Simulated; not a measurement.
CH4S3 (`CSSS`). Total charge 0; spin multiplicity 1.

```xyz
8

C     1.4570    0.0356   -0.0271
S     0.1317    1.2158   -0.3362
S    -1.3250    0.6016    0.9368
S    -2.2905   -0.9896    0.0630
H     1.7543    0.0538    1.0206
H     2.2975    0.3459   -0.6518
H     1.1446   -0.9667   -0.3203
H    -3.1697   -0.2963   -0.6851
```

Question: What are the harmonic wavenumbers in cm⁻¹ at PBE0-D4/def2-TZVP (finite differences of forces, unscaled)? (Best estimate.)

Answer: The calculation gave: 87, 159, 209, 253, 345, 490, 513, 722, 868, 968, 970, 1336, 1449, 1468, 2669, 3057, 3149, 3164.

Question: Is this a minimum?

Answer: Yes, all 18 modes are real.

Question: Give the ideal-gas thermochemistry at 298.15 K and 1 bar (rigid rotor, harmonic oscillator; point group C1, symmetry number 1).

Answer: Zero-point energy 130.8 kJ/mol; H(298) − E = 149.9 kJ/mol; entropy 336.3 J/(mol·K), of which translation 167.7, rotation 113.1, vibration 55.5; G(298) − E = 49.7 kJ/mol. Modes under 100 cm⁻¹ are hindered rotations or soft bends, so the harmonic entropy is rough.

Question: And at 400, 500, 600, 800 and 1000 K?

Answer: 
```json
{"T (K)": "400", "H − E (kJ/mol)": "160.0", "S (J/mol/K)": "365.1", "G − E (kJ/mol)": "13.9"}
{"T (K)": "500", "H − E (kJ/mol)": "171.0", "S (J/mol/K)": "389.7", "G − E (kJ/mol)": "-23.8"}
{"T (K)": "600", "H − E (kJ/mol)": "183.0", "S (J/mol/K)": "411.5", "G − E (kJ/mol)": "-63.9"}
{"T (K)": "800", "H − E (kJ/mol)": "209.0", "S (J/mol/K)": "448.8", "G − E (kJ/mol)": "-150.1"}
{"T (K)": "1000", "H − E (kJ/mol)": "237.2", "S (J/mol/K)": "480.3", "G − E (kJ/mol)": "-243.1"}
```

Wall-clock times of runs on this molecule (8 atoms): PBE0-D4/def2-TZVP relaxation, 34 s; PBE0-D4/def2-TZVP vibrational analysis, 2.3 min. They ran on 2 threads of Arm Neoverse V1. The hosts were shared with other jobs. The program was a development build.
